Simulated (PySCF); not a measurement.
Input of a run (PBE0-D3(BJ)/def2-SVP geometry optimisation, gas phase (PySCF 2.14.0)), started from GFN2-xTB:
```
{"job": {"xc": "PBE0", "basis": "def2-SVP", "d3": "d3bj", "grid": 1, "shake": 0.01, "kind": "geom"}, "charge": 0, "multiplicity": 1}
N     -0.678230    -0.103540    -0.030570
C      0.603800     0.185400     0.016630
O      1.155120     1.223900    -0.003510
F      1.335820    -0.987900     0.095680
H     -1.357440     0.673820    -0.106690
H     -1.034910    -1.021690    -0.016200
```

Output (energies in Eh, forces in Eh/bohr):
```
step   0  E = -268.67323282  max force = 0.040402
step   1  E = -268.67334372  max force = 0.017081
step   2  E = -268.67539802  max force = 0.011040
step   3  E = -268.67539735  max force = 0.012298
step   4  E = -268.67591973  max force = 0.007779
step   5  E = -268.67613404  max force = 0.006829
step   6  E = -268.67631158  max force = 0.002309
step   7  E = -268.67638110  max force = 0.001324
step   8  E = -268.67647069  max force = 0.001097
step   9  E = -268.67653522  max force = 0.000775
step  10  E = -268.67656649  max force = 0.000557
step  11  E = -268.67657448  max force = 0.000429
optimisation converged
```

Q: Summarise the run.

A: The energy falls by 2.1 kcal/mol over 12 energy and gradient evaluations, the largest force component goes from 0.0404 to 4.3e-04 Eh/bohr, and the atoms move by 0.020 Å rms after alignment. The bond that changes most is C2–F4 (carbonyl carbon to acyl fluorine), which shortens by 0.041 Å. Bonds longer at the end by more than 0.005 Å: 3 of 5; shorter: 2. Among the angles that change most is H5–N1–H6, from 117.6° to 120.2°. The energy never rose by more than 1e-6 Eh on the way. The first step brought 3 % of the lowering.

Q: What are the final bond lengths?

A: N1–C2 1.347 Å, C2=O3 1.188 Å, C2–F4 1.344 Å, N1–H5 1.009 Å, N1–H6 1.009 Å. Numbering counts from 1 in the input's order; the species is carbamyl fluoride (`NC(=O)F`).

The run used 66 basis functions and 82 SCF cycles in all.

No frequency check.

The values belong to the conformer `[NH2:1][C:2](=[O:3])[F:4]`: H–N1–C2–O3 0°, H–N1–C2–O3 180°.

Time and hardware: the PBE0-D3(BJ)/def2-SVP geometry optimisation behind this (6 atoms in its input) took 12 s on one thread of Arm Neoverse V1, with a peak memory of 0.29 GiB. The host was shared, so the time is rough.
